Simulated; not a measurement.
**From CH7N3 to CH4O3: predicting a member**

On one C centre that keeps H, n of the NH2 ligands are replaced by OH. The atomisation energy (no zero-point term) y in kJ/mol at CCSD(T)/CBS estimate. Shapes, held fixed at every level: PBE0-D4/def2-TZVP. Flexible molecules stand in one conformer, not always the lowest. Programs: an electronic-structure code.

| molecule | n | y (kJ/mol) |
| --- | --- | --- |
| CH7N3 | 0 | 3877 |
| CH6N2O | 1 | 3608 |
| CH5NO2 | 2 | ? |
| CH4O3 | 3 | 3072 |

Task: Fit y = c + s·n to the known rows and predict CH5NO2.

Result: 
1. Means of the 3 rows: n = 1.33333, y = 3519.0.
2. Σ(Δn)² = 4.6667, Σ(Δn·Δy) = -1252, so the slope is -1252/4.6667 = -268.28.
3. Intercept: 3519.0 − (-268.28) × 1.33333 = 3876.7. The largest residual of the fit is 0.4.
4. CH5NO2: 3876.7 + (-268.28) × 2 = 3340 kJ/mol.

The run gave 3345 kJ/mol, so the prediction is off by -5 kJ/mol, more than the scatter of the fit. The steps are nearly additive. The slope is the difference between a C–OH and a C–NH2 bond with the ligands’ own bonds. Other levels give for CH5NO2: r2SCAN-D4/def2-TZVPP 3330; BHLYP-D4/def2-TZVPP 3180; wB97M-V/def2-TZVPP 3353 kJ/mol. The CBS estimate extrapolates MP2 from def2-TZVPP and def2-QZVPP and adds CCSD(T) − MP2 in the triple-zeta set, cores frozen.

Time and hardware: 12 of the runs behind this (inputs of 8 to 11 atoms) needed 1.9 to 9.5 s of wall time each (median 3.6 s), on 2 threads of various AMD EPYC and Arm Neoverse processors. The hosts were shared with other jobs. The program was a development build.
